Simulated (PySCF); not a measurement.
Species: 1,2,3-pentatriene, C₅H₆.
Numbering: `[CH2:1]=[C:2]=[C:3]=[CH:4][CH3:5]` (hydrogens: H6, H7 on C1; H8 on C4; H9, H10, H11 on C5)

The closed-shell ground state was solved at several levels (PySCF, density fitting, gas phase, non-relativistic). Geometry: PBE0-D3(BJ)/def2-SVP; no solvent, vibrations or thermal averaging.

```
        level  basis functions  total energy (Eh)  HOMO (eV)  LUMO (eV)  gap (eV)  dipole (D)
PBE0/pcSseg-1              115          -193.7787      -6.72      -1.37      5.35        0.78
  B3LYP/pcJ-1              195          -194.0660      -6.50      -1.53      4.97        0.75
```

Estimate the row for PBE0/def2-SVPD, a basis of 148 functions; the other rows only guide the guess.

Total energy -193.6707 Eh, HOMO -6.72 eV, LUMO -1.39 eV, gap 5.33 eV, dipole 0.77 D.

Over all these levels, which gives the widest orbital gap and which the narrowest?

PBE0/pcSseg-1 (global hybrid, 25 % exact exchange) has the widest, 5.35 eV, and B3LYP/pcJ-1 (global hybrid, 20 % exact exchange) the narrowest, 4.97 eV. Functional and basis both differ between the two, so the spread mixes both effects.

How far do the dipole and the HOMO energy spread over the levels?

The dipole runs from 0.75 to 0.78 D (mean 0.76 D) and the HOMO from -6.72 to -6.50 eV.

Wall time of the runs with 11 atoms in the input: PBE0/pcSseg-1 NMR shielding, 6.3 s; B3LYP/pcJ-1 indirect spin-spin coupling, 13 s; TDDFT PBE0/def2-SVPD, 38 s. They ran on one thread (processor not recorded). Each time covers all that its run computed.
